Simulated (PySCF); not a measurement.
Field gradients from PBE0/pcSseg-1 densities (PySCF, non-relativistic) at PBE0-D3(BJ)/def2-SVP geometries, isolated species, one conformer each; χzz is the principal value of largest magnitude, with Q(14N) = 0.02044 b, Q(17O) = −0.0256 b. Where η is near 1, a small change in the tensor can flip the sign of χzz. The basis is small and wasn't made for field gradients, so the couplings can be 20 % off.

Q: These 14N couplings (χzz in MHz, η) are listed in rising order: (-7.248, 0.66); (-5.452, 0.42); (-5.139, 0.08); (-4.769, 0.02); (-4.405, 0.18); (0.445, 0.00). Assign them to: the amide nitrogen of `CC(=O)N(C)C`; the amide nitrogen of `CC(C)C(N)=O`; the hydroxylamine nitrogen of `ONc1ccccc1`; the pyridine-type nitrogen of `O=Cc1ccccn1`; the nitrile nitrogen of `N#CC1CC1`; the isocyanide nitrogen of `[C-]#[N+]C(C)(C)C`.

A: -7.248 MHz, η 0.66: the hydroxylamine nitrogen of `ONc1ccccc1`; -5.452 MHz, η 0.42: the pyridine-type nitrogen of `O=Cc1ccccn1`; -5.139 MHz, η 0.08: the amide nitrogen of `CC(=O)N(C)C`; -4.769 MHz, η 0.02: the amide nitrogen of `CC(C)C(N)=O`; -4.405 MHz, η 0.18: the nitrile nitrogen of `N#CC1CC1`; 0.445 MHz, η 0.00: the isocyanide nitrogen of `[C-]#[N+]C(C)(C)C`.

Question: Rank these 17O sites by the size of the quadrupole coupling, smallest first.
A. The hydroxyl oxygen of `ONc1ccccc1`
B. The amide oxygen of `CC(=O)N(C)C`
C. The aldehyde oxygen of `O=Cc1ccccn1`

Answer: B (9.805 MHz), C (12.11 MHz), A (14.38 MHz).

All sites together:

| nucleus | site | Vzz (au) | η | χzz (MHz) |
| --- | --- | --- | --- | --- |
| 14N | the amide nitrogen of CC(=O)N(C)C | -1.070 | 0.08 | -5.139 |
| 14N | the amide nitrogen of CC(C)C(N)=O | -0.993 | 0.02 | -4.769 |
| 14N | the hydroxylamine nitrogen of ONc1ccccc1 | -1.509 | 0.66 | -7.248 |
| 14N | the pyridine-type nitrogen of O=Cc1ccccn1 | -1.135 | 0.42 | -5.452 |
| 14N | the nitrile nitrogen of N#CC1CC1 | -0.917 | 0.18 | -4.405 |
| 14N | the isocyanide nitrogen of [C-]#[N+]C(C)(C)C | 0.093 | 0.00 | 0.445 |
| 17O | the amide oxygen of CC(=O)N(C)C | -1.630 | 0.04 | 9.805 |
| 17O | the hydroxyl oxygen of ONc1ccccc1 | -2.391 | 0.99 | 14.38 |
| 17O | the aldehyde oxygen of O=Cc1ccccn1 | -2.013 | 0.56 | 12.11 |

Cost: 6 timed runs behind this (PBE0/pcSseg-1 NMR shielding; inputs of 10 to 15 atoms) needed 6.5 to 24 s of wall time each (median 14 s), on one thread of Intel Xeon at 2.3 GHz (where recorded). Some hosts were shared with other jobs.
